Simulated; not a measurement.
in.yaml

```yaml
crystal:
  periodic: [false, false, false]
  atoms:
    - {symbol: In, position_ang: [0.000000, 0.000000, 0.000000]}
    - {symbol: H, position_ang: [0.000000, 0.000000, 6.287000]}
basis:
  gaussian: {orbitals: def2-SVP}
total_charge: -1
magnetization: {spin_polarized: false, initial_magnetization: 1}
correlation: {method: ccsdt_q, electrons: outside_noble_gas, diis_vectors: 2}
scf: {lower_state_search: off}
output: {forces: true}
```

```sh
$ dft run in.yaml --threads 1 --pin off --events-out ev --progress --plain --max-ram 2393MiB
```

Output:

```
these checks for a lower state are left out or cut short: starts, cluster_reference, orbital_swaps, neighbouring_geometries, increment
627 factors; integrals over basis functions are off by at most 1.9e-7 eV
mean field evaluation 1: about -5160.0596 eV, gradient 1.0e1 eV
mean field evaluation 2: about -5160.0609 eV, gradient 1.0e1 eV
mean field evaluation 4: about -5160.4402 eV, gradient 7.6e0 eV
mean field evaluation 8: about -5160.7978 eV, gradient 1.5e0 eV
mean field evaluation 16: about -5160.8413 eV, gradient 9.7e-2 eV
mean field -5160.84192090 eV, -189.6574424489 hartree, gradient 7.7e-7 eV, S^2 0.750000; 0 other end points of the search recorded, 0 dependent functions left out
9 core orbitals not correlated: weight in the atoms' cores, before any rotation towards them, 1.000 or more for the frozen orbitals, at most 0.000 for the correlated occupied ones
reference -5160.84192090 eV, -189.6574424489 hartree; 3, 2 occupied and 19, 20 virtual orbitals, 627 factors
second order -1.18710180 eV of doubles, -0.03841770 eV of singles
cycle   1  -1.49084815 eV  change   -2.6e-1 eV  update   1.7e-1
cycle   2  -1.57583663 eV  change   -8.5e-2 eV  update   2.8e-1
cycle   3  -1.67066103 eV  change   -9.5e-2 eV  update   7.7e-2
cycle   4  -1.63666551 eV  change    3.4e-2 eV  update   7.6e-2
cycle   5  -1.64149857 eV  change   -4.8e-3 eV  update   7.5e-2
...
cycle 290  -2.31333413 eV  change    1.1e-4 eV  update   1.2e-3
cycle 291  -2.31358723 eV  change   -2.5e-4 eV  update   1.4e-3
cycle 292  -2.31369184 eV  change   -1.0e-4 eV  update   2.0e-3
cycle 293  -2.31352759 eV  change    1.6e-4 eV  update   1.4e-3
cycle 294  -2.31332675 eV  change    2.0e-4 eV  update   2.0e-3
cycle 295  -2.31341328 eV  change   -8.7e-5 eV  update   1.4e-3
cycle 296  -2.31391934 eV  change   -5.1e-4 eV  update   1.5e-3
cycle 297  -2.31349547 eV  change    4.2e-4 eV  update   2.2e-3
cycle 298  -2.31330690 eV  change    1.9e-4 eV  update   1.8e-3
cycle 299  -2.31337062 eV  change   -6.4e-5 eV  update   1.5e-3
Error: not converged in 300 cycles: update norm 1.522e-3, energy change -5.895e-4 eV, smallest ratio of the change in the update to the step in singles and doubles: 2.7e0
```

The run gave no result to rely on (not converged).

Ran on 1 thread of Arm Neoverse V2, shared host: 23 s wall, 0.17 GiB peak host memory.
